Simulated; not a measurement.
## Basis-set limit of CH9N3Sn, singlet

```yaml
atoms:
  - { symbol: C, position_ang: [-1.5628, 1.2293, -0.0241] }
  - { symbol: Sn, position_ang: [0.1444, -0.0699, 0.0317] }
  - { symbol: N, position_ang: [1.7098, 0.3726, 1.2554] }
  - { symbol: N, position_ang: [-0.4786, -1.8679, 0.7840] }
  - { symbol: N, position_ang: [1.0281, -0.0128, -1.8116] }
  - { symbol: H, position_ang: [-2.0671, 1.1554, -0.9986] }
  - { symbol: H, position_ang: [-2.2683, 0.9478, 0.7703] }
  - { symbol: H, position_ang: [-1.2434, 2.2698, 0.1289] }
  - { symbol: H, position_ang: [1.4622, 0.3553, 2.2426] }
  - { symbol: H, position_ang: [2.1354, 1.2755, 1.0560] }
  - { symbol: H, position_ang: [0.2320, -2.5956, 0.7292] }
  - { symbol: H, position_ang: [-1.3215, -2.2309, 0.3430] }
  - { symbol: H, position_ang: [0.3946, -0.2130, -2.5830] }
  - { symbol: H, position_ang: [1.8223, -0.6448, -1.8949] }
```

RHF determinant, valence electrons correlated, core potentials past Kr. Energies in eV.

```json
{"set": "def2-TZVPP", "X": "3", "functions": "300", "Hartree–Fock": "-11426.5942", "MP2 correlation": "-25.8335", "CCSD(T) correlation": "-27.9385", "time": "19 s on 1 × NVIDIA H100 80GB HBM3 with 1 thread of AMD EPYC 7R13 Processor (Zen 3), with other jobs on the host"}
{"set": "def2-QZVPP", "X": "4", "functions": "580", "Hartree–Fock": "-11426.9423", "MP2 correlation": "-27.6275", "CCSD(T) correlation": "-29.5553", "time": "7.4 min on 1 × NVIDIA H100 80GB HBM3 with 1 thread of AMD EPYC 7R13 Processor (Zen 3), on a shared host"}
```

Hartree–Fock is taken to follow E(X) = E∞ + A·exp(−7.88·√X), correlation E(X) = E∞ + B·X^−2.97.

Cautions: no spin-orbit coupling; inner d shell frozen.

Task: Work out the CCSD(T) energy at the limit, and how far the shortcut misses it that extrapolates MP2 and adds CCSD(T) minus MP2 from the smaller set.

Result: Hartree–Fock: E∞ = E4 + 0.1377·(E4 − E3) = -11426.9902. Correlation: E∞ = E4 + 0.7407·(E4 − E3) = -30.7529 for CCSD(T) and -28.9564 for MP2. The limit is -11457.7431 eV, 1.246 eV below def2-QZVPP. The shortcut gives a correlation energy of -28.9564 + (-2.1050) = -31.0614, 309 meV lower than the direct value.

The exponents were fitted on light atoms, and def2 sets of heavy atoms don't grow evenly, so the limit is rough here.
